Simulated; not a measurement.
**Nudged elastic band run: CH8OSi**

Input file:

```yaml
crystal:
  periodic: [false, false, false]
  atoms:
    - { symbol: Si, position_ang: [0.339863, -0.266141, 0.197693] }
    - { symbol: C, position_ang: [0.49697, -0.059465, 2.061066] }
    - { symbol: H, position_ang: [0.777637, -1.002874, 2.534752] }
    - { symbol: H, position_ang: [1.260249, 0.681833, 2.307897] }
    - { symbol: H, position_ang: [-0.456017, 0.270148, 2.47601] }
    - { symbol: H, position_ang: [1.632155, -0.701749, -0.393278] }
    - { symbol: H, position_ang: [-0.044711, 1.008785, -0.459411] }
    - { symbol: H, position_ang: [-0.675507, -1.29294, -0.150833] }
    - { symbol: O, position_ang: [-2.84462, 0.6533, 1.159974] }
    - { symbol: H, position_ang: [-2.87019, 1.233688, 0.413837] }
    - { symbol: H, position_ang: [-3.180328, -0.172586, 0.844595] }
basis:
  gaussian: { orbitals: def2-SVP }
hamiltonian:
  xc: hf
neb:
  order_check: false
  images: 7
  f_tol: 0.05
  max_iterations: 60
  final_atoms:
    - { symbol: Si, position_ang: [-0.60180298, 0.13606677, -1.31401235] }
    - { symbol: C, position_ang: [-0.03347413, -0.17524173, 3.45932665] }
    - { symbol: H, position_ang: [-0.77098494, 0.02059029, 4.23824554] }
    - { symbol: H, position_ang: [0.16906627, -1.24564592, 3.41433325] }
    - { symbol: H, position_ang: [0.8885928, 0.35658458, 3.69429673] }
    - { symbol: H, position_ang: [0.71930482, 0.78902856, -1.3054122] }
    - { symbol: H, position_ang: [-1.27465429, 0.37893438, -2.61203059] }
    - { symbol: H, position_ang: [-0.44152038, -1.32888419, -1.15276369] }
    - { symbol: O, position_ang: [-1.46707617, 0.78146242, -0.06296361] }
    - { symbol: H, position_ang: [-2.33622184, 0.47173349, 0.13479347] }
    - { symbol: H, position_ang: [-0.41572816, 0.16737036, 2.4984888] }
  initial_path:
    images:
      - { positions_ang: [[0.339863, -0.266141, 0.197693], [0.49697, -0.059465, 2.061066], [0.777637, -1.002874, 2.534752], [1.260249, 0.681833, 2.307897], [-0.456017, 0.270148, 2.47601], [1.632155, -0.701749, -0.393278], [-0.044711, 1.008785, -0.459411], [-0.675507, -1.29294, -0.150833], [-2.84462, 0.6533, 1.159974], [-2.87019, 1.233688, 0.413837], [-3.180328, -0.172586, 0.844595]] }
      - { positions_ang: [[0.23975546, -0.21468736, 0.1420785], [0.38878976, -0.04660206, 2.093576], [0.35010827, -0.81083381, 2.55701208], [1.14485549, 0.32031391, 2.36561795], [-0.2447521, 0.45288822, 2.48705188], [1.54491435, -0.56934635, -0.44118924], [-0.20543342, 1.04814926, -0.4709354], [-0.72110693, -1.27209406, -0.22308142], [-2.59374615, 0.59729026, 1.04233942], [-2.79146929, 0.90248973, 0.36046326], [-2.67641444, -0.05556873, 1.07936897]] }
      - { positions_ang: [[0.13964791, -0.16323373, 0.086464], [0.28060953, -0.03373911, 2.12608599], [-0.07742047, -0.61879361, 2.57927217], [1.02946198, -0.04120519, 2.42333891], [-0.0334872, 0.63562844, 2.49809376], [1.45767371, -0.43694369, -0.48910048], [-0.36615584, 1.08751352, -0.4824598], [-0.76670685, -1.25124813, -0.29532985], [-2.3428723, 0.54128051, 0.92470484], [-2.71274858, 0.57129146, 0.30708952], [-2.17250089, 0.06144853, 1.31414293]] }
      - { positions_ang: [[0.03954037, -0.11178009, 0.0308495], [0.17242929, -0.02087617, 2.15859599], [-0.5049492, -0.42675342, 2.60153225], [0.91406846, -0.40272428, 2.48105986], [0.1777777, 0.81836866, 2.50913564], [1.37043306, -0.30454104, -0.53701172], [-0.52687825, 1.12687778, -0.4939842], [-0.81230678, -1.23040219, -0.36757827], [-2.09199844, 0.48527077, 0.80707026], [-2.63402787, 0.24009319, 0.25371578], [-1.66858733, 0.1784658, 1.5489169]] }
      - { positions_ang: [[-0.06056718, -0.06032645, -0.024765], [0.06424905, -0.00801323, 2.19110599], [-0.93247794, -0.23471323, 2.62379233], [0.79867495, -0.76424337, 2.53878082], [0.38904259, 1.00110888, 2.52017752], [1.28319241, -0.17213839, -0.58492295], [-0.68760067, 1.16624205, -0.5055086], [-0.85790671, -1.20955626, -0.43982669], [-1.84112459, 0.42926103, 0.68943568], [-2.55530716, -0.09110508, 0.20034204], [-1.16467377, 0.29548306, 1.78369086]] }
      - { positions_ang: [[-0.19587613, -0.01122815, -0.34707684], [0.03981826, -0.04982035, 2.50816115], [-0.89210469, -0.17088735, 3.02740563], [0.64127278, -0.88459401, 2.75766892], [0.51393014, 0.8399778, 2.81370732], [1.14222052, 0.06815335, -0.76504527], [-0.83436408, 0.96941513, -1.0321391], [-0.75381013, -1.23938824, -0.61806094], [-1.74761249, 0.51731137, 0.50133586], [-2.50053583, 0.04960456, 0.1839549], [-0.97743737, 0.26345489, 1.96239035]] }
      - { positions_ang: [[-0.33118508, 0.03787016, -0.66938867], [0.01538746, -0.09162748, 2.82521632], [-0.85173144, -0.10706147, 3.43101894], [0.48387061, -1.00494465, 2.97655703], [0.6388177, 0.67884673, 3.10723713], [1.00124862, 0.30844508, -0.94516758], [-0.98112748, 0.77258821, -1.55876959], [-0.64971354, -1.26922022, -0.79629519], [-1.65410038, 0.60536172, 0.31323603], [-2.4457645, 0.1903142, 0.16756776], [-0.79020097, 0.23142671, 2.14108983]] }
      - { positions_ang: [[-0.46649403, 0.08696846, -0.99170051], [-0.00904333, -0.13343461, 3.14227148], [-0.81135819, -0.04323559, 3.83463224], [0.32646844, -1.12529528, 3.19544514], [0.76370525, 0.51771565, 3.40076693], [0.86027672, 0.54873682, -1.12528989], [-1.12789089, 0.57576129, -2.08540009], [-0.54561696, -1.29905221, -0.97452944], [-1.56058828, 0.69341207, 0.12513621], [-2.39099317, 0.33102385, 0.15118061], [-0.60296457, 0.19939854, 2.31978932]] }
      - { positions_ang: [[-0.60180298, 0.13606677, -1.31401235], [-0.03347413, -0.17524173, 3.45932665], [-0.77098494, 0.02059029, 4.23824554], [0.16906627, -1.24564592, 3.41433325], [0.8885928, 0.35658458, 3.69429673], [0.71930482, 0.78902856, -1.3054122], [-1.27465429, 0.37893438, -2.61203059], [-0.44152038, -1.32888419, -1.15276369], [-1.46707617, 0.78146242, -0.06296361], [-2.33622184, 0.47173349, 0.13479347], [-0.41572816, 0.16737036, 2.4984888]] }
```

Run as:

```bash
$ dft run input.yaml --threads 1 --pin off --max-ram 2048MiB --backend cpu --events-out ev --progress --plain --runs-dir out
```

Output, in part (warnings, iteration lines, the closing report on the highest movable image, with atoms numbered from 0):

```
NEB end point (image 0): max|allowed force component| = 1.251e-2 eV/Å (the criterion of neb.relax_end_points is 1.000e-2)
NEB end point (image 8): max|allowed force component| = 1.814e-2 eV/Å (the criterion of neb.relax_end_points is 1.000e-2)
NEB iter   1: max|band force component| = 4.971e1 eV/Å  barrier→ = 16.9939 eV  barrier← = 17.9169 eV  Δτ_max = 0.2000 Å  (272 SCF iters)
NEB iter   2: max|band force component| = 2.234e1 eV/Å  barrier→ = 4.0908 eV  barrier← = 5.0138 eV  Δτ_max = 0.2000 Å  (214 SCF iters)
NEB iter   3: max|band force component| = 7.299e0 eV/Å  barrier→ = 2.6985 eV  barrier← = 3.6214 eV  Δτ_max = 0.1999 Å  (203 SCF iters)
NEB iter   4: max|band force component| = 4.067e0 eV/Å  barrier→ = 2.1677 eV  barrier← = 3.0907 eV  Δτ_max = 0.2000 Å  (202 SCF iters)
NEB iter   5: max|band force component| = 1.642e0 eV/Å  barrier→ = 1.7794 eV  barrier← = 2.7024 eV  Δτ_max = 0.2000 Å  (205 SCF iters)
NEB iter   6: max|band force component| = 8.760e-1 eV/Å  barrier→ = 1.7291 eV  barrier← = 2.6521 eV  Δτ_max = 0.2000 Å  (205 SCF iters)
NEB iter   7: max|band force component| = 8.370e-1 eV/Å  barrier→ = 1.5660 eV  barrier← = 2.4890 eV  Δτ_max = 0.1999 Å  (199 SCF iters)
NEB iter   8: max|band force component| = 1.607e0 eV/Å  barrier→ = 1.1894 eV  barrier← = 2.1124 eV  Δτ_max = 0.1007 Å  (207 SCF iters)
NEB iter   9: max|band force component| = 3.710e0 eV/Å  barrier→ = 1.0091 eV  barrier← = 1.9321 eV  Δτ_max = 0.0502 Å  (211 SCF iters)
NEB iter  10: max|band force component| = 8.459e-1 eV/Å  barrier→ = 1.0051 eV  barrier← = 1.9281 eV  Δτ_max = 0.1004 Å  (210 SCF iters)
NEB iter  11: max|band force component| = 9.283e-1 eV/Å  barrier→ = 1.0523 eV  barrier← = 1.9753 eV  Δτ_max = 0.0502 Å  (208 SCF iters)
NEB iter  12: max|band force component| = 6.634e-1 eV/Å  barrier→ = 0.9705 eV  barrier← = 1.8935 eV  Δτ_max = 0.0501 Å  (210 SCF iters)
NEB iter  13: max|band force component| = 9.572e-1 eV/Å  barrier→ = 0.9357 eV  barrier← = 1.8586 eV  CI = image 4  Δτ_max = 0.0998 Å  (210 SCF iters)
NEB iter  14: max|band force component| = 1.096e0 eV/Å  barrier→ = 1.1259 eV  barrier← = 2.0488 eV  CI = image 4  Δτ_max = 0.2000 Å  (201 SCF iters)
NEB iter  15: max|band force component| = 1.523e0 eV/Å  barrier→ = 1.4842 eV  barrier← = 2.4072 eV  CI = image 4  Δτ_max = 0.2000 Å  (201 SCF iters)
NEB iter  16: max|band force component| = 2.135e0 eV/Å  barrier→ = 2.1841 eV  barrier← = 3.1071 eV  CI = image 4  Δτ_max = 0.1952 Å  (199 SCF iters)
NEB iter  17: max|band force component| = 2.715e0 eV/Å  barrier→ = 2.8677 eV  barrier← = 3.7907 eV  CI = image 4  Δτ_max = 0.1998 Å  (200 SCF iters)
NEB iter  18: max|band force component| = 9.427e-1 eV/Å  barrier→ = 3.1844 eV  barrier← = 4.1074 eV  CI = image 4  Δτ_max = 0.1842 Å  (198 SCF iters)
NEB iter  19: max|band force component| = 9.261e-1 eV/Å  barrier→ = 3.1274 eV  barrier← = 4.0504 eV  CI = image 4  Δτ_max = 0.1004 Å  (200 SCF iters)
NEB iter  20: max|band force component| = 4.278e-1 eV/Å  barrier→ = 3.0928 eV  barrier← = 4.0158 eV  CI = image 4  Δτ_max = 0.0592 Å  (200 SCF iters)
NEB iter  21: max|band force component| = 2.694e-1 eV/Å  barrier→ = 3.0655 eV  barrier← = 3.9885 eV  CI = image 4  Δτ_max = 0.0612 Å  (203 SCF iters)
NEB iter  22: max|band force component| = 3.509e-1 eV/Å  barrier→ = 3.0500 eV  barrier← = 3.9730 eV  CI = image 4  Δτ_max = 0.0307 Å  (202 SCF iters)
NEB iter  23: max|band force component| = 2.568e-1 eV/Å  barrier→ = 3.0446 eV  barrier← = 3.9675 eV  CI = image 4  Δτ_max = 0.0307 Å  (204 SCF iters)
NEB iter  24: max|band force component| = 1.771e-1 eV/Å  barrier→ = 3.0399 eV  barrier← = 3.9629 eV  CI = image 4  Δτ_max = 0.0612 Å  (202 SCF iters)
NEB iter  25: max|band force component| = 1.168e-1 eV/Å  barrier→ = 3.0360 eV  barrier← = 3.9589 eV  CI = image 4  Δτ_max = 0.0716 Å  (193 SCF iters)
NEB iter  26: max|band force component| = 8.974e-2 eV/Å  barrier→ = 3.0334 eV  barrier← = 3.9563 eV  CI = image 4  Δτ_max = 0.0531 Å  (194 SCF iters)
NEB iter  27: max|band force component| = 7.414e-2 eV/Å  barrier→ = 3.0309 eV  barrier← = 3.9539 eV  CI = image 4  Δτ_max = 0.0683 Å  (194 SCF iters)
NEB iter  28: max|band force component| = 8.780e-2 eV/Å  barrier→ = 3.0278 eV  barrier← = 3.9508 eV  CI = image 4  Δτ_max = 0.0343 Å  (191 SCF iters)
NEB iter  29: max|band force component| = 1.071e-1 eV/Å  barrier→ = 3.0253 eV  barrier← = 3.9483 eV  CI = image 4  Δτ_max = 0.0172 Å  (193 SCF iters)
NEB iter  30: max|band force component| = 1.073e-1 eV/Å  barrier→ = 3.0241 eV  barrier← = 3.9470 eV  CI = image 4  Δτ_max = 0.0171 Å  (189 SCF iters)
NEB iter  31: max|band force component| = 1.157e-1 eV/Å  barrier→ = 3.0227 eV  barrier← = 3.9457 eV  CI = image 4  Δτ_max = 0.0171 Å  (180 SCF iters)
NEB iter  32: max|band force component| = 1.190e-1 eV/Å  barrier→ = 3.0214 eV  barrier← = 3.9444 eV  CI = image 4  Δτ_max = 0.0343 Å  (182 SCF iters)
NEB iter  33: max|band force component| = 1.348e-1 eV/Å  barrier→ = 3.0186 eV  barrier← = 3.9416 eV  CI = image 4  Δτ_max = 0.0683 Å  (192 SCF iters)
NEB iter  34: max|band force component| = 1.418e-1 eV/Å  barrier→ = 3.0141 eV  barrier← = 3.9371 eV  CI = image 4  Δτ_max = 0.1071 Å  (192 SCF iters)
NEB iter  35: max|band force component| = 2.361e-1 eV/Å  barrier→ = 3.0082 eV  barrier← = 3.9312 eV  CI = image 4  Δτ_max = 0.0903 Å  (192 SCF iters)
NEB iter  36: max|band force component| = 2.320e-1 eV/Å  barrier→ = 2.9984 eV  barrier← = 3.9214 eV  CI = image 4  Δτ_max = 0.0772 Å  (192 SCF iters)
NEB iter  37: max|band force component| = 3.457e-1 eV/Å  barrier→ = 2.9887 eV  barrier← = 3.9117 eV  CI = image 4  Δτ_max = 0.0971 Å  (191 SCF iters)
NEB iter  38: max|band force component| = 2.863e-1 eV/Å  barrier→ = 2.9754 eV  barrier← = 3.8984 eV  CI = image 4  Δτ_max = 0.0745 Å  (194 SCF iters)
NEB iter  39: max|band force component| = 3.229e-1 eV/Å  barrier→ = 2.9639 eV  barrier← = 3.8869 eV  CI = image 4  Δτ_max = 0.0652 Å  (191 SCF iters)
NEB iter  40: max|band force component| = 2.968e-1 eV/Å  barrier→ = 2.9531 eV  barrier← = 3.8761 eV  CI = image 4  Δτ_max = 0.0508 Å  (194 SCF iters)
NEB iter  41: max|band force component| = 2.679e-1 eV/Å  barrier→ = 2.9456 eV  barrier← = 3.8686 eV  CI = image 4  Δτ_max = 0.0440 Å  (187 SCF iters)
NEB iter  42: max|band force component| = 2.243e-1 eV/Å  barrier→ = 2.9393 eV  barrier← = 3.8623 eV  CI = image 4  Δτ_max = 0.0479 Å  (187 SCF iters)
NEB iter  43: max|band force component| = 1.632e-1 eV/Å  barrier→ = 2.9353 eV  barrier← = 3.8583 eV  CI = image 4  Δτ_max = 0.0759 Å  (184 SCF iters)
NEB iter  44: max|band force component| = 8.739e-2 eV/Å  barrier→ = 2.9319 eV  barrier← = 3.8549 eV  CI = image 4  Δτ_max = 0.0942 Å  (193 SCF iters)
NEB iter  45: max|band force component| = 6.257e-2 eV/Å  barrier→ = 2.9307 eV  barrier← = 3.8537 eV  CI = image 4  Δτ_max = 0.0919 Å  (193 SCF iters)
NEB iter  46: max|band force component| = 8.860e-2 eV/Å  barrier→ = 2.9298 eV  barrier← = 3.8528 eV  CI = image 4  Δτ_max = 0.0457 Å  (193 SCF iters)
NEB iter  47: max|band force component| = 6.450e-2 eV/Å  barrier→ = 2.9294 eV  barrier← = 3.8524 eV  CI = image 4  Δτ_max = 0.0352 Å  (180 SCF iters)
NEB iter  48: max|band force component| = 3.641e-2 eV/Å  barrier→ = 2.9292 eV  barrier← = 3.8522 eV  CI = image 4  Δτ_max = 0.0000 Å  (397 SCF iters)
Total energy: -11048.68171453 eV, -406.0315639434 hartree
Atom 0 at    -0.308033     0.070795    -0.084864 Å, force     0.015791     0.004705    -0.001744 eV/Å
Atom 1 at    -0.004525     0.255753     2.232795 Å, force    -0.020236     0.013583    -0.000987 eV/Å
Atom 2 at    -0.593256     0.755682     3.015498 Å, force     0.003859     0.002510    -0.003572 eV/Å
Atom 3 at     0.391896    -0.671831     2.659762 Å, force    -0.000002    -0.003179     0.000207 eV/Å
Atom 4 at     0.844922     0.916826     2.049041 Å, force     0.005022    -0.007704     0.000229 eV/Å
Atom 5 at     0.809121    -0.887979     0.031790 Å, force     0.003243     0.000309    -0.003619 eV/Å
Atom 6 at     0.018461     1.496333    -0.241132 Å, force    -0.001668     0.000118     0.000751 eV/Å
Atom 7 at    -0.863466    -0.305115    -1.431639 Å, force     0.001264    -0.000903     0.002756 eV/Å
Atom 8 at    -1.962757    -0.208009     0.680029 Å, force    -0.033124    -0.025648     0.014187 eV/Å
Atom 9 at    -2.509344    -0.965397     0.499416 Å, force    -0.006556     0.009457    -0.016374 eV/Å
Atom 10 at    -1.387519    -0.105059     1.581607 Å, force     0.032407     0.006755     0.008167 eV/Å
Dipole moment:    -0.445890    -0.329895     0.002051 e Å
```

The run converged. The profile has 2 maxima (images 1, 4) with wells between them (image 2): this band takes more than one step, which may be the mechanism or a detour left from its start path. Neighbouring images differ by up to 3.8 eV, so the band resolves the path poorly. A vibrational analysis at the climbing image gives one clearly imaginary mode, 1364i cm⁻¹: a first-order saddle point. The orbitals stay closed-shell, which can raise the energy where a bond breaks towards radicals; this wasn't checked here.

Final band (atoms are numbered from 1 in the order of the input):

| image | path coordinate (Å) | energy (eV) | Si1–C2 (Å) | O9–H11 (Å) | Si1–O9 (Å) |
| --- | --- | --- | --- | --- | --- |
| 0 | 0.00 | 0.00 | 1.88 | 0.95 | 3.45 |
| 1 | 2.20 | 0.07 | 1.89 | 0.95 | 3.41 |
| 2 | 4.39 | 0.00 | 1.88 | 0.95 | 3.47 |
| 3 | 6.59 | 0.19 | 1.90 | 0.94 | 3.31 |
| 4 | 8.78 | 2.93 | 2.34 | 1.07 | 1.84 |
| 5 | 10.75 | -0.86 | 3.62 | 2.47 | 1.65 |
| 6 | 12.73 | -0.92 | 4.61 | 2.84 | 1.65 |
| 7 | 14.70 | -0.92 | 4.91 | 2.83 | 1.65 |
| 8 | 16.67 | -0.92 | 4.82 | 2.84 | 1.65 |

Run time: 3.9 min on 1 thread of Intel(R) Xeon(R) 6975P-C (Granite Rapids), with other jobs on the host, peak memory 0.16 GiB.
